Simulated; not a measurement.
C4H7FO (`FC1CCOC1`). Total charge 0; spin multiplicity 1. The geometry is a stationary point of PBE0-D4/def2-TZVP.

```xyz
13

F     1.069    0.158    1.670
C     0.958    0.289    0.289
C    -0.314    1.044   -0.040
C    -1.336   -0.079   -0.024
O    -0.667   -1.179   -0.617
C     0.718   -1.078   -0.337
H     1.873    0.773   -0.057
H    -0.236    1.472   -1.043
H    -0.505    1.844    0.675
H    -1.637   -0.316    1.005
H    -2.231    0.128   -0.612
H     1.036   -1.858    0.364
H     1.273   -1.198   -1.272
```

Question: What is the dipole moment at ωB97M-V/def2-TZVPP? (An estimate is asked.)

Answer: the program gave: 1.75 D, with components (0.33, 1.41, -0.99) D in this frame, pointing from negative to positive charge.

Question: And with PBE, r2SCAN, B3LYP? (An estimate is asked.)

Answer: the program gave: PBE 1.65 D, r2SCAN 1.71 D, B3LYP 1.76 D.

Question: Give the Mulliken charges with ωB97M-V, PBE, r2SCAN in def2-TZVPP. (Best estimate.)

Answer: Computed: 
| atom | ωB97M-V | PBE | r2SCAN |
| --- | --- | --- | --- |
| F1 | -0.23 | -0.21 | -0.25 |
| C2 | 0.10 | 0.11 | 0.20 |
| C3 | -0.20 | -0.12 | -0.08 |
| C4 | -0.03 | 0.00 | 0.11 |
| O5 | -0.31 | -0.26 | -0.34 |
| C6 | -0.01 | 0.02 | 0.11 |
| H7 | 0.09 | 0.05 | 0.02 |
| H8 | 0.10 | 0.07 | 0.03 |
| H9 | 0.11 | 0.07 | 0.05 |
| H10 | 0.10 | 0.07 | 0.04 |
| H11 | 0.10 | 0.08 | 0.04 |
| H12 | 0.10 | 0.07 | 0.04 |
| H13 | 0.09 | 0.06 | 0.03 |

B3LYP here is the variant with VWN-RPA as its local correlation; programs differ in this.

Wall-clock times of runs on this molecule (13 atoms): PBE0-D4/def2-TZVPP single point, 5 s; B97M-V/def2-TZVPP single point, 14 s; wB97M-V/def2-TZVPP single point, 16 s; PBE0-D4/def2-TZVP relaxation, 47 s; PBE0-D4/def2-TZVP vibrational analysis, 4.8 min. They ran on 4 threads of AMD EPYC 7R43. The hosts were shared with other jobs. The program was a development build.
